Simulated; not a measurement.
Input file for the program: R-CCSD(T)/aug-cc-pVDZ on C2H2 (SMILES C#C) with ghost functions.

Input:
```yaml
crystal:
  periodic: [false, false, false]
  atoms:
    - {symbol: C, position_ang: [0.42229757, -0.24328049, -0.58113659]}
    - {symbol: C, position_ang: [-0.33587133, 0.00520841, 0.31109152]}
    - {symbol: H, position_ang: [1.09553213, -0.46375577, -1.37326245]}
    - {symbol: H, position_ang: [-1.00565897, 0.22474297, 1.10641608]}
basis:
  gaussian:
    orbitals: aug-cc-pVDZ
    ghost_atoms:
      - {symbol: C, position_ang: [-0.75664643, 0.26139751, 3.97729770]}
      - {symbol: C, position_ang: [0.71475931, -0.14237335, 3.95384654]}
      - {symbol: H, position_ang: [-0.91904783, 1.20309868, 3.44756739]}
      - {symbol: H, position_ang: [-1.11755793, 0.39779030, 4.99852047]}
      - {symbol: H, position_ang: [-1.38543665, -0.50029351, 3.51017230]}
      - {symbol: H, position_ang: [1.07345510, -0.27796016, 2.93214604]}
      - {symbol: H, position_ang: [0.87473963, -1.08078155, 4.48825271]}
      - {symbol: H, position_ang: [1.33988921, 0.61779187, 4.42623825]}
magnetization: {spin_polarized: false}
correlation: {method: ccsd_t, electrons: outside_noble_gas}
scf: {lower_state_search: off}
```

It printed:

```
WARN dft: RAYON_NUM_THREADS=1 ignored (pool sized by the plan → 1); use --threads N
Functional definition: HF
these checks for a lower state are left out or cut short: stability, starts, cluster_reference, orbital_swaps, neighbouring_geometries, increment
integrals: 0.48 GiB planned
1399 factors; integrals over basis functions are off by at most 8.7e-4 eV
mean field: 0.35 GiB planned
mean field evaluation 1: about -2089.0906 eV, gradient 2.3e1 eV
mean field evaluation 2: about -2089.0908 eV, gradient 2.3e1 eV
mean field evaluation 4: about -2090.6104 eV, gradient 1.6e0 eV
mean field evaluation 8: about -2090.6204 eV, gradient 3.8e-5 eV
mean field -2090.62044513 eV, -76.8288842852 hartree, gradient 1.7e-6 eV, S^2 0.000000; 0 other end points of the search recorded, 0 dependent functions left out
2 core orbitals not correlated
reference -2090.62044513 eV, -76.8288842852 hartree; 5, 5 occupied and 157, 157 virtual orbitals, 1399 factors
second order -7.14107413 eV of doubles, -0.00000000 eV of singles
coupled cluster: 1.70 GiB planned
cycle   1  -7.28972574 eV  change   -1.5e-1 eV  update   6.5e-2
cycle   2  -7.52093275 eV  change   -2.3e-1 eV  update   2.2e-2
cycle   3  -7.57572070 eV  change   -5.5e-2 eV  update   1.0e-2
cycle   4  -7.58131410 eV  change   -5.6e-3 eV  update   3.1e-3
cycle   5  -7.58252191 eV  change   -1.2e-3 eV  update   7.6e-4
cycle   6  -7.58263224 eV  change   -1.1e-4 eV  update   2.1e-4
cycle   7  -7.58268310 eV  change   -5.1e-5 eV  update   5.7e-5
cycle   8  -7.58271411 eV  change   -3.1e-5 eV  update   1.9e-5
cycle   9  -7.58271333 eV  change    7.7e-7 eV  update   5.4e-6
perturbative correction -0.33125708 eV, -0.0121734731 hartree
Total energy: -2098.53441555 eV, -77.1197173336 hartree
Checks for a lower state left out: stability, starts, cluster_reference, orbital_swaps, neighbouring_geometries, increment
```

The calculation finished and met its thresholds.

Cost: about 11 core-seconds (a rough figure).
